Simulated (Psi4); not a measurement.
# UB3LYP/6-31G(d) (Cartesian functions) run of [OF2]+ (SMILES F[O+]F)

What is the energy change on altering one bond length of [OF2]+ at UB3LYP/6-31G* (Cartesian functions)? 

The calculation is run with Psi4 1.11.

1 further run of the same task is left out (it didn't finish).

**1. The molecule**

[OF2]+ has 3 atoms, charge +1, and is taken as a doublet. SMILES: `F[O+]F`. The coordinates come from a PBE0-D4/def2-TZVP relaxation.

Bond lengths: F1–O2 1.297 Å, O2–F3 1.297 Å. Angles: F1–O2–F3 108.0°.

**2. Energy and gradient at UB3LYP/6-31G(d) (Cartesian functions)**

File f2o.xyz:

```xyz
3
F2O
F      0.920200    -0.309010     0.473410
O      0.000640     0.505210     0.055670
F     -0.920840    -0.196190    -0.529090
```

File f2o.py:

```python
import psi4

psi4.set_memory('2200 MB')
psi4.set_num_threads(1)
psi4.core.set_output_file('f2o.out', False)

with open('f2o.xyz') as f:
    atoms = ''.join(f.readlines()[2:])
geom = psi4.geometry('1 2\n' + atoms + 'symmetry c1\nno_reorient\nno_com')

psi4.set_options({
    'basis': '6-31G*',
    'reference': 'uks',
    'puream': False,
    'e_convergence': 1e-09,
    'd_convergence': 1e-08,
    'scf_type': 'pk',
    'dft_radial_points': 99,
    'dft_spherical_points': 590,
    'maxiter': 100,
})

e_tot, wfn = psi4.gradient('b3lyp', return_wfn=True)
psi4.oeprop(wfn, 'MAYER_INDICES', 'WIBERG_LOWDIN_INDICES', 'DIPOLE')
print('gradient / Eh bohr^-1')
print(e_tot.np.round(6))
print(f'energy = {wfn.energy():.10f} Eh')
```

On the command line:

```console
python f2o.py
```

f2o.out:

```text
[...]
  Running in c1 symmetry.
[...]
  Nuclear repulsion =   79.155290775448890
[...]
  Multiplicity = 2
[...]
  Nalpha       = 13
  Nbeta        = 12
[...]
    Number of basis functions: 45
[...]
   @UKS iter   1:  -274.08460958069173    4.43486e-01   1.12520e-02 ADIIS/DIIS
[...]
   @UKS iter  13:  -274.17940352681001   -5.68434e-13   6.53985e-09 DIIS
[...]
   @S^2 Observed:                7.526592263E-01
[...]
    Orbital Energies [Eh]
    ---------------------
    Alpha Occupied:
       1A    -25.222033     2A    -25.222029     3A    -19.875312
       4A     -1.851302     5A     -1.681658     6A     -1.347381
       7A     -1.064801     8A     -1.032014     9A     -1.012597
      10A     -0.882353    11A     -0.839842    12A     -0.837587
      13A     -0.770202
    Alpha Virtual:
      14A     -0.436398    15A     -0.386257    16A      0.355059
      17A      0.375768    18A      0.419110    19A      0.426926
      20A      0.692697    21A      0.728904    22A      0.775860
      23A      0.788122    24A      0.821073    25A      0.948279
[...]
  @UKS Final Energy:  -274.17940352681001
   => Energetics <=
    Nuclear Repulsion Energy =             79.1552907754488899
    One-Electron Energy =                -527.7182501747975039
    Two-Electron Energy =                 197.7148987203833883
    DFT Exchange-Correlation Energy =     -23.3313428478447733
    Empirical Dispersion Energy =           0.0000000000000000
    VV10 Nonlocal Energy =                  0.0000000000000000
    Total Energy =                       -274.1794035268100060
[...]
  -Total Gradient:
     Atom            X                  Y                   Z
    ------   -----------------  -----------------  -----------------
       1       -0.022490260142     0.018587564708    -0.010362165263
       2       -0.000047522237    -0.034417271156    -0.003794915260
       3        0.022537783838     0.015831447137     0.014157271935
[...]
 Multipole Moments:
 ------------------------------------------------------------------------------------
     Multipole            Electronic (a.u.)      Nuclear  (a.u.)        Total (a.u.)
 ------------------------------------------------------------------------------------
 L = 1.  Multiply by 2.5417464519 to convert [e a0] to [Debye]
 Dipole X            :          0.0013684           -0.0012094            0.0001590
 Dipole Y            :          1.0862950           -0.9545385            0.1317566
 Dipole Z            :          0.1198792           -0.1053711            0.0145081
 Magnitude           :                                                    0.1325530
[...]
```

On the terminal:

```text
gradient / Eh bohr^-1
[[-2.2490e-02  1.8588e-02 -1.0362e-02]
 [-4.8000e-05 -3.4417e-02 -3.7950e-03]
 [ 2.2538e-02  1.5831e-02  1.4157e-02]]
energy = -274.1794035268 Eh
```

It took 5.1 s on 1 thread of Intel Xeon 6975P-C (Granite Rapids), shared host; peak memory 0.42 GiB.

**3. The distorted shape: a single-point energy at UB3LYP/6-31G(d) (Cartesian functions)**

File input.json:

```json
{
  "schema_name": "qcschema_input",
  "schema_version": 1,
  "molecule": {
    "schema_name": "qcschema_molecule",
    "schema_version": 2,
    "symbols": ["F", "O", "F"],
    "geometry": [3.82416695, -2.43031063, 1.84190283, 0.00120942, 0.95470854, 0.10520105, -1.7401354, -0.37074537, -0.9998352],
    "molecular_charge": 1,
    "molecular_multiplicity": 2,
    "fix_symmetry": "c1"
  },
  "driver": "energy",
  "model": {
    "method": "b3lyp",
    "basis": "6-31G*"
  },
  "keywords": {
    "reference": "uks",
    "puream": false,
    "e_convergence": 1e-09,
    "d_convergence": 1e-08,
    "scf_type": "pk",
    "dft_radial_points": 99,
    "dft_spherical_points": 590,
    "maxiter": 100,
    "scf_properties": ["DIPOLE", "MAYER_INDICES", "MULLIKEN_CHARGES"]
  }
}
```

On the command line:

```console
psi4 --qcschema input.json -n 1 --memory 2200MB
```

stdout:

```text
[...]
  Running in c1 symmetry.
[...]
  Nuclear repulsion =   55.030910798462017
[...]
  Multiplicity = 2
[...]
  Nalpha       = 13
  Nbeta        = 12
[...]
    Number of basis functions: 45
[...]
   @UKS iter   1:  -273.15961630098633    8.45233e-01   2.13190e-02 DIIS/ADIIS
[...]
   @UKS iter  28:  -274.10563547170977    1.13687e-13   7.02141e-09 DIIS
[...]
   @S^2 Observed:                1.747191961E+00
[...]
    Orbital Energies [Eh]
    ---------------------
    Alpha Occupied:
       1A    -25.243643     2A    -25.085772     3A    -19.783790
       4A     -1.755498     5A     -1.491393     6A     -1.321547
       7A     -0.968210     8A     -0.957247     9A     -0.895079
      10A     -0.814841    11A     -0.764826    12A     -0.741704
      13A     -0.721599
    Alpha Virtual:
      14A     -0.589315    15A     -0.373985    16A      0.343723
      17A      0.399942    18A      0.460803    19A      0.471701
      20A      0.678576    21A      0.743838    22A      0.810708
      23A      0.813321    24A      0.873497    25A      0.883121
[...]
  @UKS Final Energy:  -274.10563547170977
   => Energetics <=
    Nuclear Repulsion Energy =             55.0309107984620169
    One-Electron Energy =                -481.5304769815910504
    Two-Electron Energy =                 175.6263466531129609
    DFT Exchange-Correlation Energy =     -23.2324159416936915
    Empirical Dispersion Energy =           0.0000000000000000
    VV10 Nonlocal Energy =                  0.0000000000000000
    Total Energy =                       -274.1056354717097747
[...]
 Multipole Moments:
 ------------------------------------------------------------------------------------
     Multipole            Electronic (a.u.)      Nuclear  (a.u.)        Total (a.u.)
 ------------------------------------------------------------------------------------
 L = 1.  Multiply by 2.5417464519 to convert [e a0] to [Debye]
 Dipole X            :         -0.2004961           -0.3165968           -0.5170930
 Dipole Y            :         -0.2341205            0.7040485            0.4699280
 Dipole Z            :          0.0000000           -0.0000000            0.0000000
 Magnitude           :                                                    0.6987256
[...]
  Mulliken Charges: (a.u.)
   Center  Symbol    Alpha    Beta     Spin     Total
       1     F     4.99634  3.78527  1.21106  0.21839
       2     O     3.64048  3.82652 -0.18604  0.53301
       3     F     4.36319  4.38821 -0.02502  0.24860
   Total alpha = 13.00000, Total beta = 12.00000, Total charge =  1.00000
  Mayer Bond Indices:
  Total Bond Index:
  Irrep: 1 Size: 3 x 3
[...]
```

The result, in JSON:

```text
{
 "driver": "energy",
 "model": {
  "method": "b3lyp",
  "basis": "6-31G*"
 },
 "success": true,
 "return_result": -274.1056354717098,
 "properties": {
  "calcinfo_nbasis": 45,
  "calcinfo_nmo": 45,
  "calcinfo_nalpha": 13,
  "calcinfo_nbeta": 12,
  "calcinfo_natom": 3,
  "nuclear_repulsion_energy": 55.03091079846202,
  "return_energy": -274.1056354717098,
  "scf_one_electron_energy": -481.53047698159105,
  "scf_two_electron_energy": 175.62634665311296,
  "scf_xc_energy": -23.23241594169369,
  "scf_dipole_moment": [-0.517092965168124, 0.4699280249886335, 9.486071851114553e-15],
  "scf_total_energy": -274.1056354717098,
  "scf_iterations": 28
 }
}
```

Wall time 9 s (1 thread of Intel Xeon 6975P-C (Granite Rapids), shared host); peak memory 0.39 GiB.

**4. Summary of results**

At UB3LYP/6-31G* (Cartesian functions):

```
                                                         quantity          value
                                        first shape: total energy  -274.17940 Eh
                  first shape: HOMO energy (highest over α and β)      -20.96 eV
                   first shape: LUMO energy (lowest over α and β)      -16.35 eV
                                                first shape: ⟨S²⟩          0.753
                            first shape: largest force on an atom     1.781 eV/Å
                                    distorted shape: total energy  -274.10564 Eh
              distorted shape: HOMO energy (highest over α and β)      -17.79 eV
               distorted shape: LUMO energy (lowest over α and β)      -16.74 eV
                                            distorted shape: ⟨S²⟩          1.747
energy change with the F1–O2 bond stretched from 1.297 to 2.854 Å       2.007 eV
```

In words: With the F1–O2 bond stretched from 1.297 to 2.854 Å the energy rises by 2.01 eV (46 kcal/mol). The first shape isn't relaxed at this level, so the change isn't measured from a minimum. The largest force (first shape) is 1.78 eV/Å: the shape isn't a stationary point for this species at this level. ⟨S²⟩ (distorted shape) is 1.75 where a pure doublet has 0.75: the reference is spin-contaminated. Mulliken charges (distorted shape) run from +0.22 on F1 to +0.53 on O2.
